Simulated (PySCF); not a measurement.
A GIAO shielding run with PySCF 2.14.0 with density-fitted response routines (density fitting, non-relativistic, gas phase) on `[O-][N+](C(C)C)=O`, C$_{3}$H$_{7}$NO$_{2}$:

```
$ OMP_NUM_THREADS=1 python probes_run.py task.json out

{"job": {"kind": "nmr", "xc": "PBE0", "basis": "cc-pVDZ", "pop": true}, "charge": 0, "multiplicity": 1}
C     -0.987705    -0.951638    -0.055002
C     -0.213165     0.299432    -0.421515
C      1.288032     0.090454    -0.475374
N     -0.507668     1.363635     0.610284
O     -1.022649     2.385428     0.223033
O     -0.202922     1.114290     1.753798
H     -0.660917    -1.327860     0.924629
H     -2.068816    -0.754558    -0.015924
H     -0.807654    -1.729481    -0.810609
H     -0.585425     0.736993    -1.356628
H      1.526894    -0.662036    -1.240255
H      1.658169    -0.264078     0.496973
H      1.810855     1.022270    -0.735359
```

Hardware: 1 thread of an Arm Neoverse V1, shared host. The job also computes population analyses, field gradients.

Question: How large is the calculation?

Answer: 48 electrons, 119 basis functions and 633 auxiliary functions.

Question: How long does it take, and how much memory does it need?

Answer: 9.4 s of wall time, with 15 SCF cycles and 5 response iterations; peak memory 0.69 GiB. Times on a shared host scatter by some tens of per cent.

Question: And these other runs on the same molecule and hardware: GIAO shielding at PBE0/IGLO-III; GIAO shielding at PBE0/aug-cc-pVDZ; GIAO shielding at PBE0/cc-pVTZ; GIAO shielding at PBE0/pcSseg-0; GIAO shielding at PBE0/pcSseg-2?

Answer: PBE0/IGLO-III: 280 functions, 31 s; PBE0/aug-cc-pVDZ: 201 functions, 19 s; PBE0/cc-pVTZ: 278 functions, 31 s; PBE0/pcSseg-0: 68 functions, 4.9 s; PBE0/pcSseg-2: 314 functions, 41 s.
